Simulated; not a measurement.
## Antifluorite Mg2Sn

Calculation: r²SCAN+rVV10 (plane waves, PAW).

Run with plane-wave cutoff 600 eV, 20×20×20 k mesh, scalar-relativistic PAW data made under PBE.

Cell (relaxed at this level):

Space group Fm-3m (No. 225); a = b = c = 6.7426 Å, α = β = γ = 90.00°

```csv
atom,site,symmetry,x,y,z
Mg,8c,-43m,0.2500,0.2500,0.2500
Sn,4a,m-3m,0.0000,0.0000,0.0000
```
(The calculation used a cell of 3 atoms; values per cell refer to that cell.)

For antifluorite Mg2Sn, the elastic constant C11 is 89.5 GPa, the elastic constant C12 is 25.7 GPa and the elastic constant C44 comes out as 40.5 GPa. The voigt–Reuss–Hill bulk modulus is 47.0 GPa, the polycrystal shear modulus (Hill average) is 36.8 GPa and the Young modulus is 87.6 GPa. The Poisson ratio comes out as 0.189.

Elastic constants are with the ions relaxed.

Spin–orbit coupling is not included.

Static lattice: no zero-point or thermal effects.

The program is an electronic-structure code.
